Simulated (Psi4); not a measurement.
# BSiH4Cl (SMILES [SiH3]BCl): HF/6-311+G(d,p)

Aim: the vertical electron affinity of BSiH4Cl at HF/6-311+G**, from 2 runs. 

The calculation is run with Psi4 1.11.

1 further run of the same task is left out (set aside as unsound or not needed).

**1. The molecule**

The species is BSiH4Cl (7 atoms), meant as a singlet with charge 0. SMILES: `[SiH3]BCl`. Geometry: relaxed at GFN2-xTB.

Bond lengths: Si1–B2 1.978 Å, B2–Cl3 1.696 Å, Si1–H4 1.470 Å, Si1–H5 1.469 Å, Si1–H6 1.468 Å, B2–H7 1.178 Å. Angles: Si1–B2–Cl3 120.2°, Si1–B2–H7 124.2°, Cl3–B2–H7 115.5°, B2–Si1–H4 112.4°, B2–Si1–H5 112.6°, B2–Si1–H6 113.6°, H4–Si1–H5 105.8°, H4–Si1–H6 105.8°, H5–Si1–H6 105.9°.

**2. The energy at HF/6-311+G(d,p)**

Input file run.py:

```python
import psi4

psi4.set_memory(1600000000)
psi4.set_num_threads(1)
psi4.core.set_output_file('bclh4si.out', False)

geom = psi4.geometry("""
Si    -1.15872337     0.90056788    -0.51470470
B      1.62650617    -1.07937377     1.00117690
Cl     2.94024377    -3.51536302    -0.61438776
H     -3.39882361    -0.65331612    -1.04375243
H     -0.45015166     2.05819521    -2.93674778
H     -2.04334196     2.98200672     1.09033418
H      2.48427176    -0.69269801     3.01808159
units bohr
symmetry c1
""")

psi4.set_options({
    'basis': '6-311+G**',
    'puream': True,
    'e_convergence': 1e-09,
    'd_convergence': 1e-08,
    'scf_type': 'pk',
})

energy_value, wavefunction = psi4.energy('hf', molecule=geom, return_wfn=True)
psi4.oeprop(wavefunction, 'LOWDIN_CHARGES', 'MULLIKEN_CHARGES', 'DIPOLE', title='HF')
print(f'total energy {energy_value:.8f} hartree = {energy_value * 27.211386:.5f} eV')
```

Run with:

```
$ python run.py
```

bclh4si.out:

```text
[...]
  Running in c1 symmetry.
[...]
  Nuclear repulsion =  119.228558018467069
[...]
  Multiplicity = 1
[...]
  Nalpha       = 20
  Nbeta        = 20
[...]
    Number of basis functions: 106
[...]
   @RHF iter   1:  -775.42654426955198   -5.14337e-01   2.32690e-03 ADIIS/DIIS
[...]
   @RHF iter  11:  -775.47440570735591   -4.88853e-12   3.37833e-09 DIIS
[...]
    Orbital Energies [Eh]
    ---------------------
    Doubly Occupied:
       1A   -104.845550     2A    -68.763136     3A    -10.575281
       4A     -8.043258     5A     -8.041254     6A     -8.040557
       7A     -7.661449     8A     -6.113928     9A     -4.220677
      10A     -4.220601    11A     -4.220312    12A     -1.135827
      13A     -0.757519    14A     -0.672763    15A     -0.570139
      16A     -0.513293    17A     -0.505853    18A     -0.478562
      19A     -0.478005    20A     -0.408530
[...]
  @RHF Final Energy:  -775.47440570735591
   => Energetics <=
    Nuclear Repulsion Energy =            119.2285580184670692
    One-Electron Energy =               -1308.8729432935706427
    Two-Electron Energy =                 414.1699795677476459
    Total Energy =                       -775.4744057073559134
[...]
 Multipole Moments:
 ------------------------------------------------------------------------------------
     Multipole            Electronic (a.u.)      Nuclear  (a.u.)        Total (a.u.)
 ------------------------------------------------------------------------------------
 L = 1.  Multiply by 2.5417464519 to convert [e a0] to [Debye]
 Dipole X            :          5.0776847           -5.0449026            0.0327821
 Dipole Y            :         -5.3365527            5.4577585            0.1212057
 Dipole Z            :          0.0712375            0.1692039            0.2404413
 Magnitude           :                                                    0.2712518
[...]
  Mulliken Charges: (a.u.)
   Center  Symbol    Alpha    Beta     Spin     Total
       1    SI     6.63282  6.63282  0.00000  0.73437
       2     B     2.61488  2.61488  0.00000 -0.22975
       3    CL     8.50015  8.50015  0.00000 -0.00030
       4     H     0.58775  0.58775  0.00000 -0.17550
       5     H     0.58790  0.58790  0.00000 -0.17579
       6     H     0.59364  0.59364  0.00000 -0.18728
       7     H     0.48287  0.48287  0.00000  0.03426
   Total alpha = 20.00000, Total beta = 20.00000, Total charge = -0.00000
  Lowdin Charges: (a.u.)
[...]
```

On the terminal:

```text
total energy -775.47440571 hartree = -21101.73339 eV
```

It took 3.6 s on 1 thread of AMD EPYC 7B13 (Zen 3), shared host; peak memory 0.43 GiB.

**3. The doublet anion: energy and gradient at UHF/6-311+G(d,p)**

Input file bclh4si.xyz:

```xyz
7
BClH4Si
Si    -0.613170     0.476560    -0.272370
B      0.860710    -0.571180     0.529800
Cl     1.555910    -1.860250    -0.325120
H     -1.798580    -0.345720    -0.552330
H     -0.238210     1.089150    -1.554060
H     -1.081290     1.578010     0.576980
H      1.314620    -0.366560     1.597100
```

Input file job.py:

```python
import psi4

psi4.set_memory(1600000000)
psi4.set_num_threads(1)
psi4.set_output_file('run.log', False)

with open('bclh4si.xyz') as f:
    atoms = ''.join(f.readlines()[2:])
molecule = psi4.geometry('-1 2\n' + atoms + 'symmetry c1\nno_reorient\nno_com')

psi4.set_options({
    'reference': 'uhf',
    'puream': True,
    'e_convergence': 1e-09,
    'd_convergence': 1e-08,
    'scf_type': 'pk',
    'maxiter': 200,
})

result, w = psi4.gradient('hf/6-311+G**', return_wfn=True)
psi4.oeprop(w, 'LOWDIN_CHARGES', 'DIPOLE', 'QUADRUPOLE')
print('gradient / Eh bohr^-1')
print(result.np.round(6))
print(f'energy = {w.energy():.10f} Eh')
```

Run with:

```
$ python job.py
```

run.log:

```text
[...]
  Running in c1 symmetry.
[...]
  Nuclear repulsion =  119.228557867824208
[...]
  Multiplicity = 2
[...]
  Nalpha       = 21
  Nbeta        = 20
[...]
    Number of basis functions: 106
[...]
   @UHF iter   1:  -775.35691687480698   -4.44710e-01   3.53355e-03 DIIS/ADIIS
[...]
   @UHF iter  14:  -775.46480626070229   -2.03499e-11   6.01385e-09 DIIS
[...]
   @S^2 Observed:                7.603237238E-01
[...]
    Orbital Energies [Eh]
    ---------------------
    Alpha Occupied:
       1A   -104.621764     2A    -68.569127     3A    -10.352093
       4A     -7.819701     5A     -7.819419     6A     -7.817968
       7A     -7.382044     8A     -5.917729     9A     -4.025101
      10A     -4.024706    11A     -4.023208    12A     -0.915410
      13A     -0.558391    14A     -0.464498    15A     -0.343306
      16A     -0.320185    17A     -0.299994    18A     -0.292878
      19A     -0.292366    20A     -0.185732    21A     -0.025796
    Alpha Virtual:
      22A      0.174342    23A      0.187727    24A      0.199856
      25A      0.205765    26A      0.216890    27A      0.233706
[...]
  @UHF Final Energy:  -775.46480626070229
   => Energetics <=
    Nuclear Repulsion Energy =            119.2285578678242075
    One-Electron Energy =               -1317.3990471083088778
    Two-Electron Energy =                 422.7056829797822957
    Total Energy =                       -775.4648062607022894
  UHF NO Occupations:
  HONO-2 :   19  A 1.9993416
  HONO-1 :   20  A 1.9963800
[...]
  -Total Gradient:
     Atom            X                  Y                   Z
    ------   -----------------  -----------------  -----------------
       1       -0.019405917086     0.013428097722    -0.011665640921
       2        0.033849141317    -0.060735848178    -0.037173661469
       3       -0.034981266100     0.066158842714     0.044712086932
       4        0.014368698935     0.002282697309     0.007288918178
       5        0.003554768085    -0.007140816816     0.013890563554
       6        0.005585600153    -0.009880039258    -0.005726303986
       7       -0.002971025309    -0.004112933498    -0.011325962291
[...]
 Multipole Moments:
 ------------------------------------------------------------------------------------
     Multipole            Electronic (a.u.)      Nuclear  (a.u.)        Total (a.u.)
 ------------------------------------------------------------------------------------
 L = 1.  Multiply by 2.5417464519 to convert [e a0] to [Debye]
 Dipole X            :        -39.5925063           38.4865024           -1.1060039
 Dipole Y            :         49.8776290          -48.8559021            1.0217269
 Dipole Z            :         12.2898962          -12.5166577           -0.2267615
 Magnitude           :                                                    1.5226921
 L = 2.  Multiply by 1.3450342976 to convert [e a0^2] to [Debye ang]
 Quadrupole XX       :       -237.8286373          201.0916294          -36.7370079
 Quadrupole XY       :        209.7853628         -205.6196828            4.1656799
[...]
```

On the terminal:

```text
gradient / Eh bohr^-1
[[-0.019406  0.013428 -0.011666]
 [ 0.033849 -0.060736 -0.037174]
 [-0.034981  0.066159  0.044712]
 [ 0.014369  0.002283  0.007289]
 [ 0.003555 -0.007141  0.013891]
 [ 0.005586 -0.00988  -0.005726]
 [-0.002971 -0.004113 -0.011326]]
energy = -775.4648062607 Eh
```

It took 8.1 s on 1 thread of AMD EPYC 7B13 (Zen 3), shared host; peak memory 0.43 GiB.

**4. Results**

At HF/6-311+G**:

| quantity | value |
| --- | --- |
| singlet BSiH4Cl: total energy | -775.47441 Eh |
| singlet BSiH4Cl: dipole moment | 0.69 D |
| singlet BSiH4Cl: HOMO energy | -11.12 eV |
| singlet BSiH4Cl: LUMO energy | 0.99 eV |
| singlet BSiH4Cl: HOMO–LUMO gap | 12.10 eV |
| doublet anion: total energy | -775.46481 Eh |
| doublet anion: HOMO energy (highest over α and β) | -0.70 eV |
| doublet anion: LUMO energy (lowest over α and β) | 4.74 eV |
| doublet anion: ⟨S²⟩ | 0.760 |
| doublet anion: largest force on an atom | 4.483 eV/Å |
| vertical electron affinity (to the doublet anion) | -0.261 eV |

**Reading.** The anion lies 0.26 eV (25.2 kJ/mol) above the neutral: the electron isn't bound at this level, and such a value depends on the basis. Hartree–Fock misses the correlation that binds many anions.
